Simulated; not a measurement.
Input file for the program: R-BHLYP/def2-TZVPPD on SiH4 (SMILES [SiH4]) with ghost functions. Files ending in .json are basis or fitting sets from the Basis Set Exchange.

Input:
```yaml
crystal:
  periodic: [false, false, false]
  atoms:
    - {symbol: Si, position_ang: [0.01589091, -0.30158585, 0.19159902]}
    - {symbol: H, position_ang: [-1.17819869, -0.19754552, 1.05935938]}
    - {symbol: H, position_ang: [-0.36600159, -0.03244797, -1.21292597]}
    - {symbol: H, position_ang: [0.57665934, -1.66818226, 0.29681122]}
    - {symbol: H, position_ang: [1.03143585, 0.68019181, 0.63077815]}
basis:
  gaussian:
    orbitals: def2-TZVPPD.json
    ghost_atoms:
      - {symbol: C, position_ang: [0.83062021, -0.75784230, 4.03037128]}
      - {symbol: Si, position_ang: [-0.38618180, 0.64894022, 4.27898126]}
      - {symbol: H, position_ang: [0.64839607, -1.28089701, 3.09046262]}
      - {symbol: H, position_ang: [0.74497113, -1.48666935, 4.83851138]}
      - {symbol: H, position_ang: [1.85697382, -0.38696624, 4.01737619]}
      - {symbol: H, position_ang: [-0.21719539, 1.68481659, 3.23246118]}
      - {symbol: H, position_ang: [-0.17097757, 1.28528385, 5.60183944]}
      - {symbol: H, position_ang: [-1.78133523, 0.14952510, 4.22215557]}
hamiltonian:
  xc: {name: BHLYP}
scf: {lower_state_search: off}
```

Program output:

```
WARN dft: RAYON_NUM_THREADS=2 ignored (pool sized by the plan → 2); use --threads N
Functional definition: BHLYP
these checks for a lower state are left out or cut short: stability, starts, cluster_reference, orbital_swaps, neighbouring_geometries, increment
integrals: 0.26 GiB planned
1351 factors; their error is unknown
mean field: 2.04 GiB planned
mean field evaluation 1: about -7942.4206 eV, gradient 6.9e0 eV
mean field evaluation 2: about -7942.5889 eV, gradient 2.5e0 eV
mean field evaluation 4: about -7942.6043 eV, gradient 8.4e-2 eV
mean field evaluation 8: about -7942.6484 eV, gradient 2.1e-4 eV
mean field -7942.64840918 eV, -291.8869453170 hartree, gradient 3.8e-6 eV, S^2 0.000000; 0 other end points of the search recorded, 0 dependent functions left out
reference -7942.64856185 eV, -291.8869509274 hartree; 9, 9 occupied and 294, 294 virtual orbitals, 1351 factors
Total energy: -7942.64856185 eV, -291.8869509274 hartree
Checks for a lower state left out: stability, starts, cluster_reference, orbital_swaps, neighbouring_geometries, increment
```

The run converged.

Cost: about 2.8 core-seconds (a rough figure).
